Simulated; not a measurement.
# CH₄NSi radical: two torsions

Aim: map the energy of CH4NSi, SMILES N=C[SiH2], spin multiplicity 2 over two coordinates, and find its wells, ridges and stiffness.

Method: UKS r2SCAN-D4/def2-SVP; program: unnamed code.

## 1. The system as given

SMILES `N=C[SiH2]`, 7 atoms, charge 0, spin multiplicity 2.

Atoms are counted from 1 here; the program's logs count them from 0.

Bond lengths: N1–C2 1.292 Å, N1–H4 1.038 Å, C2–Si3 1.876 Å, C2–H5 1.121 Å, Si3–H6 1.501 Å, Si3–H7 1.505 Å. Angles: C2–N1–H4 110.4°, N1–C2–Si3 119.8°, N1–C2–H5 123.6°, Si3–C2–H5 116.6°, C2–Si3–H6 114.1°, C2–Si3–H7 113.2°, H6–Si3–H7 113.7°.

Geometry (Å):

```
N    -1.55043   -0.12877   -0.12076
C    -0.32423   -0.04842   -0.51999
Si    1.00835    0.51913    0.67292
H    -2.16516   -0.43560   -0.89841
H     0.00049   -0.25502   -1.57321
H     0.65204    0.34194    2.12025
H     2.37895    0.00673    0.31920
```

This geometry comes from a loose relaxation at PBE in a small basis, which is not shown.

## 3. The grid

First coordinate, dihedral H4–N1–C2–Si3: 18 values from −180 to 160 °, periodic. Second coordinate, dihedral N1–C2–Si3–H6: 18 values from −180 to 160 °, periodic.

Nothing else is relaxed (all other coordinates rigid). Energies count from the relaxed molecule at the same level. Points are written as (first, second).

(The set-up runs are not shown.)

## 4. Point (60°, 0°)

Input file input.yaml:

```yaml
crystal:
  periodic: [false, false, false]
  atoms:
    - { symbol: "N", position_ang: [-1.543725, -0.128776, -0.122694] }
    - { symbol: C, position_ang: [-0.320862, -0.053463, -0.516032] }
    - { symbol: Si, position_ang: [0.139598, 1.111773, -1.898369] }
    - { symbol: H, position_ang: [-2.153232, -0.424267, -0.898124] }
    - { symbol: H, position_ang: [0.489309, -0.695647, -0.101074] }
    - { symbol: H, position_ang: [-0.99992, 1.891215, -2.454213] }
    - { symbol: H, position_ang: [1.362324, 1.920835, -1.619738] }
magnetization:
  spin_polarized: true
  initial_magnetization: 1
basis:
  gaussian: { orbitals: def2-SVP }
hamiltonian:
  xc: r2scan
  dispersion: d4
output:
  forces: true
```

Run with:

```
dft run input.yaml --threads 1 --pin off --max-ram 2560MiB --backend cpu --events-out ev --progress --plain --runs-dir out
```

Further runs follow: all other points of the grid.

What does the calculation give? Wanted: lowest point; highest computed point; dipole moment; ⟨S²⟩.

**Answer**, as computed:

```
               quantity                                                                   value
           lowest point                                               (−180°, 20°), 0.10 kJ/mol
 highest computed point                                (80°, 120°), 231 kJ/mol above the lowest
      dipole moment (D)  0.91 at (−60°, −80°) to 1.99 at (140°, 120°); 1.66 at the lowest point
              ⟨S²⟩ (ħ²)  0.75 at (−180°, −60°) to 1.30 at (80°, 100°); 0.77 at the lowest point
time for the whole task                                         37 min on 1 thread, shared host
```

The lowest computed point is at (−180°, 20°), 0.10 kJ/mol from the relaxed molecule at the same level; the map holds 2 wells of about this depth. There is a further well near (0°, 20°) (5 kJ/mol above the lowest at that grid point). The highest computed point, (80°, 120°), lies 231 kJ/mol above the lowest. On the interpolated surface the easiest way out of the lowest well to the well at (−180°, −160°) passes a barrier of about 24 kJ/mol. Round the minimum the two coordinates are nearly uncoupled.

Hardware for the timed run behind this: one thread of Arm Neoverse V2. The machine was shared with other jobs. The program was a development build.
